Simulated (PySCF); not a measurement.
Problem. Write a Z-matrix for `c1cc[o+]cc1` as optimised with PBE0/6-31+G*. (Charge +1.)

Solution. 
Z-matrix in Å and degrees, rows numbered from 1:
```
C 
C   1  1.3982
C   2  1.3734  1  118.09
O   3  1.3246  2  121.21  1    -0.03
C   4  1.3244  3  121.83  2     0.12
C   5  1.3734  4  121.19  3    -0.11
H   1  1.0869  2  120.22  3   179.95
H   2  1.0849  1  122.27  3  -179.97
H   3  1.0843  2  126.48  1  -180.00
H   5  1.0843  4  112.32  3   179.93
H   6  1.0849  1  122.26  2  -180.00
```

The 6-membered ring C1–C2–C3–O4–C5–C6 has internal angles of 118.1° to 121.8°; it is planar, 0.00 Å rms from its mean plane, widest ring torsion 0°. C1 (aromatic CH carbon) is planar (angles 120.2°, 120.2° and 119.6°, sum 360.0°, 0.00 Å off the plane of its three neighbours). The 6 heavy atoms lie in one plane (0.000 Å rms). C3 (aromatic CH next to a ring oxygen) is planar (angles 126.5°, 121.2° and 112.3°, sum 360.0°, 0.00 Å off the plane of its three neighbours).

Level of theory: PBE0/6-31+G* geometry optimisation, gas phase in PySCF.

Point group: C2v (every atom within 0.08 Å of its image). No PBE0/6-31+G* frequencies stand behind this structure, so it isn't proved a minimum. Geometry: PBE0/6-31+G*; no solvent, vibrations or thermal averaging.

Cost: the PBE0/6-31+G* geometry optimisation behind this (11 atoms in its input) took 20 s (wall time) on one thread of Arm Neoverse V1, with a peak memory of 0.51 GiB. The host was shared with other jobs, which can slow a run.
